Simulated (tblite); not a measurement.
C2H3F3N (doublet state).
Geometry (GFN2-xTB, Å), atoms numbered from 1 in this order:
```
atom  x, y, z in Å
N1    -1.6662    0.0521   -0.0328
C2    -0.4102    0.5455    0.2822
C3     0.7996   -0.3166   -0.1080
F4     0.7302   -0.7317   -1.3804
F5     1.9537    0.3551    0.0232
F6     0.8997   -1.4153    0.6520
H7    -1.6451   -0.7714   -0.6288
H8    -0.3636    0.7530    1.3648
H9    -0.2845    1.5352   -0.1973
```

Computed with GFN2-xTB (tblite): harmonic, unscaled wavenumbers at the GFN2-xTB geometry, gas phase. Errors from tens to a few hundred cm⁻¹ against measured bands are possible. One conformer, not necessarily the lowest. Open shells enter through the occupations alone, without spin polarisation, and single modes of such species can be off by tens of per cent.

Harmonic wavenumbers (cm⁻¹): 52.6, 201.9, 219.4, 304.9, 387.1, 461.9, 490.0, 591.7, 783.7, 832.7, 1021.0, 1057.6, 1119.4, 1135.8, 1161.1, 1220.1, 1280.5, 1353.4, 2785.6, 2859.7, 3356.6.

A = 5356, B = 2890, C = 2836 MHz; mass 98.022 u (most abundant isotopes); point group C1, symmetry number 1; spin multiplicity 2.

Problem. Zero-point energy?

Solution. ½Σν̃ = 11338 cm⁻¹ = 32.42 kcal/mol.

Problem. What is S at 500 K and 1 bar for an ideal gas of classical rigid rotors and harmonic oscillators?

Solution. Translation 42.25, rotation 27.94, vibration 24.10, spin (R ln 2) 1.38: S = 95.7 cal/(mol K).

Problem. And Cp and H(500 K) − H(0)?

Solution. Cp = 31.81 cal/(mol K), of which vibrations give 23.86 (their classical limit is 21 R = 41.7); H(500 K) − H(0) = 10.29 kcal/mol without the zero-point energy, 6.32 from vibrations.

Problem. What must be added to the electronic energy to get the Gibbs energy at 500 K and 1 bar?

Solution. ZPE + [H(500 K) − H(0)] − T·S = 32.42 + 10.29 − 47.83 = -5.12 kcal/mol.

Problem. How do the functions run with temperature in this model?

Solution. 
```
T (K)  S (cal/(mol K))  Cp (cal/(mol K))  H − H(0) (kcal/mol)  G − H(0) (kcal/mol)  ln q(vib)
  100             62.4              12.8                 1.01                -5.23       0.75
  200             73.0              18.5                 2.58               -12.03       1.92
  300             81.5              23.7                 4.69               -19.77       3.19
  800            112.3              38.6                20.97               -68.84       9.41
 1000            121.2              41.2                28.96               -92.21      11.62
```

q(vib) and H(0) count from the zero-point level.

Hindered rotation and anharmonicity are outside this model. Other conformers, if any are populated, would add a mixing term that is left out. The structure is chiral; the term R ln 2 for an equal mix with its mirror image is left out.

Hardware: AMD EPYC, one thread, shared host. Cost: 0.35 s. This covers the Hessian and the dipole derivatives.
